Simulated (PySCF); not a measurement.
Gas-phase reaction: 2 SiH₄ + C₄H₈ (1-butene) + F₂ + C₂H₂ (acetylene) ⇌ 2 (CH₃)₃SiF

Energies from PySCF, thermal terms from the rigid-rotor harmonic-oscillator model, ideal gas at 1 bar. † marks an energy on the PBE0/def2-TZVP geometry and frequencies; other levels use their own. MP2 and CCSD(T) freeze the core. 6-31G* has spherical d functions here. All species are closed-shell singlets. B3LYP is the form with VWN-RPA correlation. MP2 isn't extrapolated to the basis-set limit. CCSD(T) isn't extrapolated to the basis-set limit.

| level | ΔH°(298 K), kJ |
|---|---|
| B3LYP/6-31G* | ___ |
| CCSD(T)/def2-SVP† | ___ |
| HF/6-31G* | -1396 |
| M06-2X/def2-TZVP† | -1458 |
| MP2/def2-SVP† | ___ |
| MP2/def2-TZVPP† | ___ |
| PBE/def2-SVP | -1346 |
| PBE/def2-TZVP† | -1376 |
| PBE0/def2-SVP† | -1411 |
| LDA/def2-TZVP† | -1510 |

### Question
What belongs in the gaps?

### Answer

- B3LYP/6-31G*, ΔH°(298 K), kJ: -1361
- CCSD(T)/def2-SVP†, ΔH°(298 K), kJ: -1308
- MP2/def2-SVP†, ΔH°(298 K), kJ: -1380
- MP2/def2-TZVPP†, ΔH°(298 K), kJ: -1467
